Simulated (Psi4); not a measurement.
# CH3BCl (SMILES C[B]Cl): UCAM-B3LYP/aug-cc-pVDZ, part 2 of 2

Psi4 1.11.

## (3) The singlet cation: energy and forces at CAM-B3LYP/aug-cc-pVDZ

File input.dat:

```
memory 2200 mb

molecule system {
  1 1
  C     -0.289900     0.325200    -0.312400
  B      0.195300    -1.059500     0.167700
  Cl     1.467800    -1.355700     1.297800
  H     -1.073500     0.641700     0.390700
  H      0.494200     1.088800    -0.289700
  H     -0.752000     0.295400    -1.300400
  units angstrom
  symmetry c1
}

set {
  basis aug-cc-pVDZ
  puream true
  e_convergence 1e-09
  d_convergence 1e-08
  scf_type pk
  dft_radial_points 99
  dft_spherical_points 590
}

e_tot, wfn = gradient('cam-b3lyp', return_wfn=True)
oeprop(wfn, 'LOWDIN_CHARGES', 'QUADRUPOLE', 'DIPOLE', title='CAM-B3LYP')
print_variables()
```

Launch:

```sh
$ psi4 -i input.dat -o output.dat -n 1
```

output.dat:

```text
Psi4 1.11 release

gradient() will perform analytic gradient computation.

   => Loading Basis Set <=

    Name: AUG-CC-PVDZ
    Role: ORBITAL
    Keyword: BASIS

         ---------------------------------------------------------
                                   SCF
                              RKS Reference
                        1 Threads,   2098 MiB Core
         ---------------------------------------------------------

  ==> Geometry <==

    Molecular point group: c1
    Full point group: C1

    Geometry (in Angstrom), charge = 1, multiplicity = 1:

       Center              X                  Y                   Z               Mass
    ------------   -----------------  -----------------  -----------------  -----------------
         C           -1.087532445797     1.196118976158    -1.005352794884    12.000000000000
         B           -0.602332445797    -0.188581023842    -0.525252794884    11.009305360000
         CL           0.670167554203    -0.484781023842     0.604847205116    34.968852682000
         H           -1.871132445797     1.512618976158    -0.302252794884     1.007825032230
         H           -0.303432445797     1.959718976158    -0.982652794884     1.007825032230
         H           -1.549632445797     1.166318976158    -1.993352794884     1.007825032230

  Running in c1 symmetry.

  Rotational constants: A =      2.15932  B =      0.16854  C =      0.16094 [cm^-1]
  Rotational constants: A =  64734.89445  B =   5052.57709  C =   4824.82611 [MHz]
  Nuclear repulsion =   76.029351716677795

  Charge       = 1
  Multiplicity = 1
  Electrons    = 30
  Nalpha       = 15
  Nbeta        = 15

  ==> Algorithm <==

  SCF Algorithm Type is PK.
  DIIS enabled.
  MOM disabled.
  Fractional occupation disabled.
  Guess Type is SAD.
  Energy threshold   = 1.00e-09
  Density threshold  = 1.00e-08
  Integral threshold = 1.00e-12

  ==> Primary Basis <==

  Basis Set: AUG-CC-PVDZ
    Blend: AUG-CC-PVDZ
    Number of shells: 44
    Number of basis functions: 100
    Number of Cartesian functions: 106
    Spherical Harmonics?: true
    Max angular momentum: 2

  ==> DFT Potential <==

   => LibXC <=

    Version 7.1.2

   => Composite Functional: CAM-B3LYP <=

    CAM-B3LYP Hyb-GGA Exchange-Correlation Functional

    Deriv               =              1
    GGA                 =           TRUE
    Meta                =          FALSE

    Exchange Hybrid     =           TRUE
    MP2 Hybrid          =          FALSE

   => Exchange Functionals <=

    0.3500         Becke 88 [omega = 0.3300]
    0.4600   Short-range recipe for B88 functional - erf [omega = 0.3300]

   => Exact (HF) Exchange <=

    0.4600            HF,LR [omega = 0.3300]
    0.1900               HF

   => Correlation Functionals <=

    0.1900   Vosko, Wilk & Nusair (VWN5)
    0.8100   Lee, Yang & Parr

   => LibXC Density Thresholds  <==

    XC_HYB_GGA_XC_CAM_B3LYP:  1.00E-14

   => Molecular Quadrature <=

    Radial Scheme          =       TREUTLER
    Pruning Scheme         =           NONE
    Nuclear Scheme         =       TREUTLER

    Blocking Scheme        =         OCTREE
    BS radius alpha        =              1
    Pruning alpha          =              1
    Radial Points          =             99
    Spherical Points       =            590
    Total Points           =         337716
    Total Blocks           =           2518
    Max Points             =            256
    Max Functions          =            100
    Weights Tolerance      =       1.00E-15

  ==> Integral Setup <==

  Using in-core PK algorithm.
   Calculation information:
      Number of atoms:                   6
      Number of AO shells:              44
      Number of primitives:            124
      Number of atomic orbitals:       106
      Number of basis functions:       100

      Integral cutoff                 1.00e-12
      Number of threads:                 1

  Performing in-core PK
  Using 38261325 doubles for integral storage.
  We computed 489875 shell quartets total.
  Whereas there are 490545 unique shell quartets.

  Computing range-separated integrals for PK
  We computed 489875 wK shell quartets total.
  Whereas there are 490545 wK unique shell quartets.

  ==> DiskJK: Disk-Based J/K Matrices <==

    J tasked:                  Yes
    K tasked:                  Yes
    wK tasked:                 Yes
    Omega:               3.300E-01
    Memory [MiB]:              762
    Schwarz Cutoff:          1E-12

  Cached 50.0% of DFT collocation blocks in 0.467 [GiB].

  Minimum eigenvalue in the overlap matrix is 4.2668851609E-04.
  Reciprocal condition number of the overlap matrix is 4.5036649624E-05.
    Using symmetric orthogonalization.

  ==> Pre-Iterations <==

  SCF Guess: Superposition of Atomic Densities via on-the-fly atomic UHF (no occupation information).

   -------------------------
    Irrep   Nso     Nmo
   -------------------------
     A        100     100
   -------------------------
    Total     100     100
   -------------------------

  ==> Iterations <==

                        Total Energy        Delta E     RMS |[F,P]|

   @RKS iter SAD:  -524.37267905540739   -5.24373e+02   0.00000e+00
   @RKS iter   1:  -524.41863594824031   -4.59569e-02   6.08700e-03 DIIS/ADIIS
   @RKS iter   2:  -524.44195141281170   -2.33155e-02   5.39409e-03 DIIS/ADIIS
   @RKS iter   3:  -524.60726541578731   -1.65314e-01   3.72183e-04 DIIS/ADIIS
   @RKS iter   4:  -524.60816056949398   -8.95154e-04   1.40815e-04 DIIS/ADIIS
   @RKS iter   5:  -524.60829077718461   -1.30208e-04   6.77411e-05 DIIS
   @RKS iter   6:  -524.60832013849620   -2.93613e-05   1.33536e-05 DIIS
   @RKS iter   7:  -524.60832222634838   -2.08785e-06   2.40753e-06 DIIS
   @RKS iter   8:  -524.60832239167826   -1.65330e-07   8.57991e-07 DIIS
   @RKS iter   9:  -524.60832240742195   -1.57437e-08   2.27210e-07 DIIS
   @RKS iter  10:  -524.60832240909133   -1.66938e-09   6.01265e-08 DIIS
   @RKS iter  11:  -524.60832240916966   -7.83302e-11   2.14083e-08 DIIS
   @RKS iter  12:  -524.60832240917375   -4.09273e-12   1.82346e-09 DIIS
  Energy and wave function converged.

  ==> Post-Iterations <==

   Electrons on quadrature grid:
      Ntotal   =   29.9999997101 ; deviation = -2.899e-07

    Orbital Energies [Eh]
    ---------------------

    Doubly Occupied:

       1A   -101.909531     2A    -10.498224     3A     -9.824956
       4A     -7.586773     5A     -7.579973     6A     -7.579722
       7A     -7.244483     8A     -1.199857     9A     -1.040230
      10A     -0.811722    11A     -0.727533    12A     -0.719353
      13A     -0.712434    14A     -0.664093    15A     -0.652919

    Virtual:

      16A     -0.336234    17A     -0.264534    18A     -0.132270
      19A     -0.107629    20A     -0.096798    21A     -0.094649
      22A     -0.090461    23A     -0.064169    24A     -0.056392
      25A     -0.044026    26A     -0.042254    27A     -0.031705
      28A     -0.014534    29A     -0.012747    30A      0.002507
      31A      0.011630    32A      0.012155    33A      0.016776
      34A      0.022521    35A      0.031680    36A      0.049741
      37A      0.068000    38A      0.099411    39A      0.121408
      40A      0.140933    41A      0.156065    42A      0.163176
      43A      0.166310    44A      0.192644    45A      0.196942
      46A      0.216283    47A      0.224790    48A      0.226255
      49A      0.266436    50A      0.280450    51A      0.284590
      52A      0.290988    53A      0.317088    54A      0.321040
      55A      0.337493    56A      0.348398    57A      0.369139
      58A      0.390748    59A      0.431142    60A      0.455311
      61A      0.460449    62A      0.497281    63A      0.524631
      64A      0.540585    65A      0.651895    66A      0.662850
      67A      0.696866    68A      0.715346    69A      0.740379
      70A      0.764518    71A      0.787960    72A      0.802407
      73A      0.839987    74A      0.876140    75A      0.881810
      76A      0.935559    77A      1.011211    78A      1.031160
      79A      1.070101    80A      1.075404    81A      1.135769
      82A      1.158158    83A      1.256074    84A      1.280805
      85A      1.392683    86A      1.408754    87A      1.450899
      88A      1.488553    89A      1.597207    90A      1.694364
      91A      1.738454    92A      1.774076    93A      1.797731
      94A      1.806486    95A      1.989556    96A      2.148159
      97A      2.171168    98A      2.355305    99A      2.450305
     100A      2.461159

    Final Occupation by Irrep:
              A
    DOCC [    15 ]
    NA   [    15 ]
    NB   [    15 ]

  @RKS Final Energy:  -524.60832240917375

   => Energetics <=

    Nuclear Repulsion Energy =             76.0293517166777946
    One-Electron Energy =                -863.7937692616391132
    Two-Electron Energy =                 292.1389011668164244
    DFT Exchange-Correlation Energy =     -28.9828060310288649
    Empirical Dispersion Energy =           0.0000000000000000
    VV10 Nonlocal Energy =                  0.0000000000000000
    Total Energy =                       -524.6083224091737520

Computation Completed

Properties will be evaluated at   0.000000,   0.000000,   0.000000 [a0]

Properties computed using the SCF density matrix

 Multipole Moments:

 ------------------------------------------------------------------------------------
     Multipole            Electronic (a.u.)      Nuclear  (a.u.)        Total (a.u.)
 ------------------------------------------------------------------------------------

 L = 1.  Multiply by 2.5417464519 to convert [e a0] to [Debye]
 Dipole X            :          2.5220156           -3.5303973           -1.0083817
 Dipole Y            :         -4.6881946            4.9722252            0.2840306
 Dipole Z            :          2.2882262           -3.1260542           -0.8378280
 Magnitude           :                                                    1.3414406

 ------------------------------------------------------------------------------------

	total time  =         31 seconds =       0.52 minutes

         ------------------------------------------------------------
                                   SCF GRAD
         ------------------------------------------------------------

  ==> Geometry <==

    Molecular point group: c1
    Full point group: C1

    Geometry (in Angstrom), charge = 1, multiplicity = 1:

       Center              X                  Y                   Z               Mass
    ------------   -----------------  -----------------  -----------------  -----------------
         C           -1.087532445797     1.196118976158    -1.005352794884    12.000000000000
         B           -0.602332445797    -0.188581023842    -0.525252794884    11.009305360000
         CL           0.670167554203    -0.484781023842     0.604847205116    34.968852682000
         H           -1.871132445797     1.512618976158    -0.302252794884     1.007825032230
         H           -0.303432445797     1.959718976158    -0.982652794884     1.007825032230
         H           -1.549632445797     1.166318976158    -1.993352794884     1.007825032230

  Nuclear repulsion =   76.029351716677795

  ==> Basis Set <==

  Basis Set: AUG-CC-PVDZ
    Blend: AUG-CC-PVDZ
    Number of shells: 44
    Number of basis functions: 100
    Number of Cartesian functions: 106
    Spherical Harmonics?: true
    Max angular momentum: 2

  ==> DirectJKGrad: Integral-Direct SCF Gradients <==

    Gradient:                    1
    J tasked:                  Yes
    K tasked:                  Yes
    wK tasked:                 Yes
    Omega:               3.300E-01
    Integrals threads:           1
    Schwarz Cutoff:          1E-12

  ==> DFT Potential <==

   => LibXC <=

    Version 7.1.2

   => Composite Functional: CAM-B3LYP <=

    CAM-B3LYP Hyb-GGA Exchange-Correlation Functional

    Deriv               =              1
    GGA                 =           TRUE
    Meta                =          FALSE

    Exchange Hybrid     =           TRUE
    MP2 Hybrid          =          FALSE

   => Exchange Functionals <=

    0.3500         Becke 88 [omega = 0.3300]
    0.4600   Short-range recipe for B88 functional - erf [omega = 0.3300]

   => Exact (HF) Exchange <=

    0.4600            HF,LR [omega = 0.3300]
    0.1900               HF

   => Correlation Functionals <=

    0.1900   Vosko, Wilk & Nusair (VWN5)
    0.8100   Lee, Yang & Parr

   => LibXC Density Thresholds  <==

    XC_HYB_GGA_XC_CAM_B3LYP:  1.00E-14

   => Molecular Quadrature <=

    Radial Scheme          =       TREUTLER
    Pruning Scheme         =           NONE
    Nuclear Scheme         =       TREUTLER

    Blocking Scheme        =         OCTREE
    BS radius alpha        =              1
    Pruning alpha          =              1
    Radial Points          =             99
    Spherical Points       =            590
    Total Points           =         337716
    Total Blocks           =           2518
    Max Points             =            256
    Max Functions          =            100
    Weights Tolerance      =       1.00E-15

  -Total Gradient:
     Atom            X                  Y                   Z
    ------   -----------------  -----------------  -----------------
       1        0.028252091979     0.030424425627     0.016565937338
       2       -0.066473222189    -0.054572001770    -0.050892002581
       3        0.041126548668     0.020190227699     0.033787321589
       4        0.004378217742     0.000959219291    -0.003211335767
       5       -0.010879478757     0.007223249052    -0.001521849702
       6        0.003592383147    -0.004228694226     0.005265433735

	total time  =         23 seconds =       0.38 minutes

Properties will be evaluated at   0.000000,   0.000000,   0.000000 [a0]

Properties computed using the CAM-B3LYP density matrix

 Multipole Moments:

 ------------------------------------------------------------------------------------
     Multipole            Electronic (a.u.)      Nuclear  (a.u.)        Total (a.u.)
 ------------------------------------------------------------------------------------

 L = 1.  Multiply by 2.5417464519 to convert [e a0] to [Debye]
 Dipole X            :          2.5220156           -3.5303973           -1.0083817
 Dipole Y            :         -4.6881946            4.9722252            0.2840306
 Dipole Z            :          2.2882262           -3.1260542           -0.8378280
 Magnitude           :                                                    1.3414406

 L = 2.  Multiply by 1.3450342976 to convert [e a0^2] to [Debye ang]
 Quadrupole XX       :        -93.0418438           80.4920468          -12.5497970
 Quadrupole XY       :         62.7493096          -64.2517484           -1.5024389
 Quadrupole XZ       :        -64.7294500           67.7989054            3.0694554
 Quadrupole YY       :        -85.4012295           72.2999468          -13.1012827
 Quadrupole YZ       :         57.2114375          -58.6096774           -1.3982399
 Quadrupole ZZ       :        -80.3208485           66.7559110          -13.5649375
 Traceless XX        :         -6.7872032            7.3094119            0.5222087
 Traceless YY        :          0.8534111           -0.8826880           -0.0292770
 Traceless ZZ        :          5.9337921           -6.4267239           -0.4929318

 ------------------------------------------------------------------------------------
  Lowdin Charges: (a.u.)
   Center  Symbol    Alpha    Beta     Spin     Total
       1     C     2.92900  2.92900  0.00000  0.14200
       2     B     2.44773  2.44773  0.00000  0.10455
       3    CL     8.13145  8.13145  0.00000  0.73709
       4     H     0.49567  0.49567  0.00000  0.00865
       5     H     0.49279  0.49279  0.00000  0.01442
       6     H     0.50336  0.50336  0.00000 -0.00671

  Total alpha = 15.00000, Total beta = 15.00000, Total charge =  1.00000

  Variable Map:
  ----------------------------------------------------------------------------
  "CURRENT ENERGY"              =>    -524.608322409174
  "CURRENT REFERENCE ENERGY"    =>    -524.608322409174
  "DD SOLVATION ENERGY"         =>       0.000000000000
  "DFT FUNCTIONAL TOTAL ENERGY" =>    -524.608322409174
  "DFT TOTAL ENERGY"            =>    -524.608322409174
  "DFT VV10 ENERGY"             =>       0.000000000000
  "DFT XC ENERGY"               =>     -28.982806031029
  "GRID ELECTRONS ALPHA"        =>      14.999999855045
  "GRID ELECTRONS BETA"         =>      14.999999855045
  "GRID ELECTRONS TOTAL"        =>      29.999999710089
  "NUCLEAR REPULSION ENERGY"    =>      76.029351716678
  "ONE-ELECTRON ENERGY"         =>    -863.793769261639
  "PCM POLARIZATION ENERGY"     =>       0.000000000000
  "PE ENERGY"                   =>       0.000000000000
  "SCF ITERATION ENERGY"        =>    -524.608322409174
  "SCF ITERATIONS"              =>      12.000000000000
  "SCF TOTAL ENERGY"            =>    -524.608322409174
  "TWO-ELECTRON ENERGY"         =>     292.138901166816
  "XC GRID RADIAL POINTS"       =>      99.000000000000
  "XC GRID SPHERICAL POINTS"    =>     590.000000000000
  "XC GRID TOTAL POINTS"        =>  337716.000000000000

  Array Variable Map:
  ----------------------------------------------------------------------------
  "CAM-B3LYP DIPOLE"            =>      -1.008381702994 ... -0.837827977855 1 by 3
  "CAM-B3LYP QUADRUPOLE"        =>     -12.549796990011 ... -13.564937465315 1 by 6
  "CURRENT DIPOLE"              =>      -1.008381702994 ... -0.837827977855 1 by 3
  "CURRENT GRADIENT"            =>       0.028252091979 ... 0.005265433735 6 by 3
  "DFT TOTAL GRADIENT"          =>       0.028252091979 ... 0.005265433735 6 by 3
  "SCF DIPOLE"                  =>      -1.008381702994 ... -0.837827977855 1 by 3
  "SCF TOTAL ENERGIES"          =>    -524.372679055407 ... -524.608322409174 1 by 13
  "SCF TOTAL GRADIENT"          =>       0.028252091979 ... 0.005265433735 6 by 3

    Psi4 run time: 0:00:53.92
```

Wall time 56 s (1 thread of AMD EPYC 7R43 (Zen 3), shared host); peak memory 1.1 GiB.

## (4) Summary of results

This closing draws on all 2 parts.

Level: UCAM-B3LYP/aug-cc-pVDZ.

| quantity | value |
| --- | --- |
| doublet CH3BCl: total energy | -524.90880 Eh |
| doublet CH3BCl: dipole moment | 1.41 D |
| doublet CH3BCl: HOMO energy (highest over α and β) | -7.03 eV |
| doublet CH3BCl: LUMO energy (lowest over α and β) | -0.71 eV |
| doublet CH3BCl: ⟨S²⟩ | 0.752 |
| singlet cation: total energy | -524.60832 Eh |
| singlet cation: HOMO energy | -17.77 eV |
| singlet cation: LUMO energy | -9.15 eV |
| singlet cation: HOMO–LUMO gap | 8.62 eV |
| singlet cation: largest force on an atom | 5.139 eV/Å |
| vertical ionisation energy (to the singlet cation) | 8.176 eV |

The vertical ionisation energy comes to 8.18 eV (789 kJ/mol). 
